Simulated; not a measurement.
`C1=CNC1`. Total charge 0; spin multiplicity 1.

```xyz
9

C    -0.609   -0.126   -0.806
C    -0.978    0.134    0.455
N     0.321    0.374    0.967
C     0.832   -0.011   -0.382
H    -1.113   -0.229   -1.754
H    -1.907    0.232    1.003
H     0.626   -0.208    1.739
H     1.428    0.780   -0.846
H     1.400   -0.945   -0.376
```

Question: List the harmonic frequencies (cm⁻¹, unscaled) at PBE0-D4/def2-TZVP. (Estimate.)

Answer: The calculation gave: 423, 660, 810, 884, 940, 949, 959, 1018, 1070, 1120, 1193, 1230, 1298, 1355, 1474, 1629, 3063, 3114, 3209, 3276, 3523.

Question: Is this a minimum?

Answer: Yes, all 21 modes are real.

Question: Give the ideal-gas thermochemistry at 298.15 K and 1 bar (rigid rotor, harmonic oscillator; point group C1, symmetry number 1).

Answer: Zero-point energy 198.6 kJ/mol; H(298) − E = 210.7 kJ/mol; entropy 264.5 J/(mol·K), of which translation 158.9, rotation 96.1, vibration 9.6; G(298) − E = 131.8 kJ/mol.

Wall-clock times of runs on this molecule (9 atoms): PBE0-D4/def2-TZVP relaxation, 33 s; PBE0-D4/def2-TZVP vibrational analysis, 2.6 min. They ran on 2 threads of Arm Neoverse N1. The hosts were shared, so the times are rough. The program was a development build.
